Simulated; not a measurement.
The input, for the program:

```yaml
crystal:
  periodic: [false, false, false]
  atoms:
    - {symbol: Mg, position_ang: [0.084376, 0.005225, -0.005002]}
    - {symbol: S, position_ang: [-0.080498, 0.013599, -2.265902]}
    - {symbol: S, position_ang: [-0.003878, -0.018825, 2.270904]}
basis:
  gaussian: {orbitals: cc-pVDZ}
hamiltonian: {xc: {name: PBE0}}
```

```sh
$ dft run in.yaml --threads 1 --pin off --events-out ev --progress --plain --max-ram 2393MiB
```

Log:

```
548 factors; integrals over basis functions are off by at most 5.7e-4 eV
mean field evaluation 1: about -27101.7470 eV, gradient 1.8e1 eV
mean field evaluation 2: about -27094.2530 eV, gradient 3.9e1 eV
mean field evaluation 4: about -27103.0540 eV, gradient 1.9e0 eV
mean field evaluation 8: about -27103.0541 eV, gradient 1.9e0 eV
mean field evaluation 16: about -27103.1490 eV, gradient 1.7e-5 eV
mean field evaluation 32: about -27102.7623 eV, gradient 2.9e-5 eV
mean field evaluation 64: about -27103.1478 eV, gradient 4.0e-1 eV
mean field -27103.14896164 eV, -996.0223531662 hartree, gradient 4.6e-6 eV, S^2 0.000000; 8 other end points of the search recorded, 0 dependent functions left out
reference -27103.14899198 eV, -996.0223542809 hartree; 22, 22 occupied and 32, 32 virtual orbitals, 548 factors
Total energy: -27103.14899198 eV, -996.0223542809 hartree
```

Ran on 1 thread of Arm Neoverse V2, shared host: 11 s wall, 0.11 GiB peak host memory.
